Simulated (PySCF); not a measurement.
Molecule: `S=B`, BHS.

Bonds (- single, = double, # triple, : aromatic): B1=S2 1.605 Å. B1 carries H3.

Spin–spin couplings on one PBE0-D3(BJ)/def2-SVP geometry, PySCF 2.14.0 with density-fitted response routines, gas phase, non-relativistic, equivalent pairs averaged; isotopes 11B, 1H, 33S; basis pcJ-1.

Q: How do the couplings (Hz) change with the functional? Times are CPU seconds on shared hosts with different chips, so compare them loosely.

A: 
| functional | functions | 1J(B1,H3) | 1J(B1,S2) | 2J(S2,H3) | core-s |
| --- | --- | --- | --- | --- | --- |
| HF | 68 | 273.3 | 29.4 | -2.8 | 0.45 |
| LDA | 68 | 195.9 | 1.1 | 7.2 | 0.97 |
| PBE | 68 | 228.0 | 2.3 | 7.2 | 1.4 |
| KT2 | 68 | 244.3 | 3.6 | 5.5 | 1.4 |
| B3LYP | 68 | 243.9 | 7.1 | 7.2 | 2 |
| PBE0 | 68 | 231.1 | 6.1 | 7.1 | 1.2 |
| B97-2 | 68 | 232.0 | 14.8 | 6.5 | 1.1 |
| BHandHLYP | 68 | 254.2 | 12.3 | 6.9 | 1.2 |
| CAM-B3LYP | 68 | 240.1 | 6.4 | 8.4 | 1.4 |

Hardware for the timed runs behind this: one thread of Arm Neoverse V1 (where recorded). Some machines were shared with other jobs.
